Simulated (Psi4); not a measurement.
C2H5O2 (SMILES CC(=O)[OH2+]), charge +1, singlet, at the geometry of the source list, atoms displaced at random by about 0.02 Å a coordinate; PBE/STO-3G run with Psi4 1.11.

The Psi4 input:
```
memory 2 GB

molecule mol {
1 1
  C    -0.080747    0.606270   -0.072114
  O     0.040086    1.780600   -0.082135
  O    -1.307728    0.030581   -0.058360
  H    -1.958479    0.803185   -0.038614
  C     0.977355   -0.431301   -0.086600
  H     1.971762    0.048541   -0.065822
  H     0.880127   -1.060971    0.839257
  H     0.860711   -1.070891   -1.004237
  H    -1.471444   -0.692283    0.548078
}

set basis sto-3g
set reference rks

optimize('pbe')
print_variables()
```

Output, abridged:

```
gradient() will perform analytic gradient computation.

   => Loading Basis Set <=

    Name: STO-3G
    Role: ORBITAL
    Keyword: BASIS

         ---------------------------------------------------------
                                   SCF
               by Justin Turney, Rob Parrish, Andy Simmonett
                          and Daniel G. A. Smith
                              RKS Reference
         ---------------------------------------------------------

  ==> Geometry <==

    Molecular point group: c1
    Full point group: C1

    Geometry (in Angstrom), charge = 1, multiplicity = 1:

       Center              X                  Y                   Z               Mass
    ------------   -----------------  -----------------  -----------------  -----------------
         C            0.070519569979     0.129750936236    -0.008686221688    12.000000000000
         O            0.191352569979     1.304080936236    -0.018707221688    15.994914619570
         O           -1.156461430021    -0.445938063764     0.005067778312    15.994914619570
         H           -1.807212430021     0.326665936236     0.024813778312     1.007825032230
         C            1.128621569979    -0.907820063764    -0.023172221688    12.000000000000
         H            2.123028569979    -0.427978063764    -0.002394221688     1.007825032230
         H            1.031393569979    -1.537490063764     0.902684778312     1.007825032230
         H            1.011977569979    -1.547410063764    -0.940809221688     1.007825032230
         H           -1.320177430021    -1.168802063764     0.611505778312     1.007825032230

  Running in c1 symmetry.

  Rotational constants: A =      0.36000  B =      0.31640  C =      0.17558 [cm^-1]
  Rotational constants: A =  10792.66621  B =   9485.42538  C =   5263.61372 [MHz]
  Nuclear repulsion =  131.427128285769555

  Charge       = 1
  Multiplicity = 1
  Electrons    = 32
  Nalpha       = 16
  Nbeta        = 16

  ==> Algorithm <==

  SCF Algorithm Type is DF.
  DIIS enabled.
  MOM disabled.
  Fractional occupation disabled.
  Guess Type is SAD.
  Energy threshold   = 1.00e-08
  Density threshold  = 1.00e-08
  Integral threshold = 1.00e-12

  ==> Primary Basis <==

  Basis Set: STO-3G
    Blend: STO-3G
    Number of shells: 17
    Number of basis functions: 25
    Number of Cartesian functions: 25
    Spherical Harmonics?: true
    Max angular momentum: 1

  ==> DFT Potential <==

   => LibXC <=

    Version 7.1.2
[...]
  @DF-RKS Final Energy:  -226.14289672092346
    Total Energy =                       -226.1428967209234600
  @DF-RKS Final Energy:  -226.14336194196508
    Total Energy =                       -226.1433619419650825
  @DF-RKS Final Energy:  -226.14344916890514
    Total Energy =                       -226.1434491689051356
  @DF-RKS Final Energy:  -226.14347684022749
    Total Energy =                       -226.1434768402274926
  @DF-RKS Final Energy:  -226.14348679545725
    Total Energy =                       -226.1434867954572496
  @DF-RKS Final Energy:  -226.14349074969763
    Total Energy =                       -226.1434907496976336
  @DF-RKS Final Energy:  -226.14349150576282
    Total Energy =                       -226.1434915057628245
[...]
	-------------------------------------------------------------------------------

	                                 ==> Convergence Check <==

	Measures of convergence in internal coordinates in au.

	Criteria marked as inactive (o), active & met (*), and active & unmet ( ).

	----------------------------------------------------------------------------------------------
	   Step    Total Energy     Delta E     Max Force     RMS Force      Max Disp      RMS Disp
	----------------------------------------------------------------------------------------------
	  Convergence Criteria     1.00e-06 *    3.00e-04 *             o    1.20e-03 *             o
	----------------------------------------------------------------------------------------------
	    11    -226.14349151   -7.56e-07 *    5.40e-05 *    1.80e-05 o    6.01e-03      2.58e-03 o  ~
	----------------------------------------------------------------------------------------------

Next Geometry in Ang
	Fragment 1 (Ang)

	    C   0.2184937417   0.1741253833   0.0280959804
	    O   0.1835331060   1.4021332300   0.0347802028
	    O  -1.3240122685  -0.5105028932  -0.1010440689
	    H  -2.0058986618   0.2544689692   0.0626428269
	    C   1.2245655851  -0.9723292720   0.0016210010
	    H   2.2429657101  -0.5298546353  -0.0408186203
	    H   1.1271885654  -1.5977958017   0.9168223864
	    H   1.0425841473  -1.6036335495  -0.8969706724
	    H  -1.4828750104  -1.1566175969   0.6940182849

    Final optimized geometry and variables:
    Molecular point group: c1
    Full point group: C1

    Geometry (in Angstrom), charge = 1, multiplicity = 1:

    C            0.218414765301     0.173901644020     0.026998732945
    O            0.183540279992     1.401841375742     0.031549034993
    O           -1.324466260682    -0.510930325706    -0.099409804527
    H           -2.005970590163     0.254499831015     0.063503126149
    C            1.224704295583    -0.972345253802     0.001423054584
    H            2.243108982056    -0.529514655193    -0.037082630085
    H            1.124583954831    -1.600038606043     0.914756561036
    H            1.045563320813    -1.601640795046    -0.899195043685
    H           -1.482933832660    -1.155779381047     0.696604289343

  Variable Map:
  ----------------------------------------------------------------------------
[...]
  Array Variable Map:
  ----------------------------------------------------------------------------
[...]
Optimizer: Optimization complete!
```
